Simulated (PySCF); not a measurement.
**[NH3]+ (SMILES [NH3+]) at UB3LYP/SBKJC (core potential)**

What is the vertical doublet–quartet gap of [NH3]+ at UB3LYP/SBKJC (core potential)? 

Program for the calculation: PySCF 2.14.0.

12 further runs of the same task are left out: 1 that didn't finish, 11 set aside as unsound or not needed.

## (1) The system as given

[NH3]+ has 4 atoms, charge +1, and is taken as a doublet. As SMILES, `[NH3+]`. Geometry: relaxed at GFN2-xTB.

Bond lengths: N1–H2 1.028 Å, N1–H3 1.028 Å, N1–H4 1.028 Å. Angles: H2–N1–H3 120.0°, H2–N1–H4 120.0°, H3–N1–H4 120.0°.

## (2) The energy at UB3LYP/SBKJC (core potential)

The input, input.py:

```python
from pyscf import gto, dft

mol = gto.M(
    atom=[
    ('N', (0.000140, -0.000820, -0.000330)),
    ('H', (0.510700, -0.238750, 0.859300)),
    ('H', (-0.995460, -0.239520, -0.089810)),
    ('H', (0.484620, 0.479080, -0.769160)),
],
    charge=1,
    spin=1,
    max_memory=1860,
    ecp={'N': 'sbkjc'},
    verbose=3,
    basis='sbkjc',
)

ks = dft.UKS(mol, xc='b3lyp')
ks.grids.level = 5
ks.conv_tol = 1e-10
ks.kernel()
if not ks.converged:
    ks = ks.newton().run(ks.mo_coeff, ks.mo_occ)

e_tot = ks.e_tot
print(f'total energy: {e_tot:.8f} hartree')
```

The run is started by

```bash
$ OMP_NUM_THREADS=1 python input.py
```

Log:

```text
WARN: HOMO -0.0836746349223566 >= LUMO -0.0836746349223565

converged SCF energy = -11.3306579682299  <S^2> = 0.75329862  2S+1 = 2.0032959
total energy: -11.33065797 hartree
```

Run time: 2.1 s. Hardware: 1 thread of Arm Neoverse V2, shared host; peak memory 0.17 GiB.

## (3) The quartet, same level

The input, job.py:

```python
from pyscf import gto, dft

mol = gto.M(
    atom=[
    ('N', (0.000140, -0.000820, -0.000330)),
    ('H', (0.510700, -0.238750, 0.859300)),
    ('H', (-0.995460, -0.239520, -0.089810)),
    ('H', (0.484620, 0.479080, -0.769160)),
],
    charge=1,
    spin=3,
    basis='sbkjc',
    max_memory=1860,
    verbose=3,
    ecp={'N': 'sbkjc'},
)

mf = dft.UKS(mol, xc='b3lyp')
mf.grids.level = 5
mf.conv_tol = 1e-10
mf.kernel()
if not mf.converged:
    mf = mf.newton().run(mf.mo_coeff, mf.mo_occ)

e_tot = mf.e_tot
print('E = %.10f Eh' % e_tot)
```

The run is started by

```bash
$ OMP_NUM_THREADS=1 python job.py
```

Log:

```text
WARN: HOMO 0.122374101519943 >= LUMO -0.352573413897633

WARN: HOMO -0.479524921182396 >= LUMO -1.18047774575065

WARN: HOMO -0.348102245412603 >= LUMO -0.81428456719264

WARN: HOMO -0.352655880060437 >= LUMO -0.810454338277683

WARN: HOMO -0.349152686547255 >= LUMO -0.804852606089979

WARN: HOMO -0.350369704503951 >= LUMO -0.804826963564856

WARN: HOMO -0.350310930776075 >= LUMO -0.804517096539802

WARN: HOMO -0.350400927010387 >= LUMO -0.804835473331834

WARN: HOMO -0.35048862703767 >= LUMO -0.805142289854667

WARN: HOMO -0.352134919048792 >= LUMO -0.801756405400437

WARN: HOMO -0.353113003746355 >= LUMO -0.798776575792876

WARN: HOMO -0.349615179186191 >= LUMO -0.810402734293597

WARN: HOMO -0.351866381613684 >= LUMO -0.802984050036004

WARN: HOMO -0.350452460736214 >= LUMO -0.807416963985726

WARN: HOMO -0.350526938303569 >= LUMO -0.807202646941529

WARN: HOMO -0.350406894685717 >= LUMO -0.807562926090743

WARN: HOMO -0.350430734199404 >= LUMO -0.807493521408461

WARN: HOMO -0.350409105859153 >= LUMO -0.807560147896727

WARN: HOMO -0.350409875982072 >= LUMO -0.807556428605186

WARN: HOMO -0.350409794356511 >= LUMO -0.807556964198267

WARN: HOMO -0.350409769775285 >= LUMO -0.807557036069388

converged SCF energy = -10.7730141048076  <S^2> = 3.7514974  2S+1 = 4.0007486
E = -10.7730141048 Eh
```

Run time: 3.9 s. Hardware: 1 thread of Arm Neoverse V2, shared host; peak memory 0.17 GiB.

## (4) Summary of results

Level: UB3LYP/SBKJC (core potential).

```
                                        quantity         value
                           doublet: total energy  -11.33066 Eh
     doublet: HOMO energy (highest over α and β)     -19.48 eV
      doublet: LUMO energy (lowest over α and β)     -13.07 eV
                                   doublet: ⟨S²⟩         0.753
                           quartet: total energy  -10.77301 Eh
     quartet: HOMO energy (highest over α and β)      -9.54 eV
                                   quartet: ⟨S²⟩         3.751
vertical energy of the quartet above the doublet     15.174 eV
```

At this shape the quartet lies 15.17 eV (1464 kJ/mol) above the doublet. Mulliken charges (doublet) run from -0.33 on N1 to +0.44 on H2. Mulliken charges (quartet) run from +0.12 on H2 to +0.46 on N1.
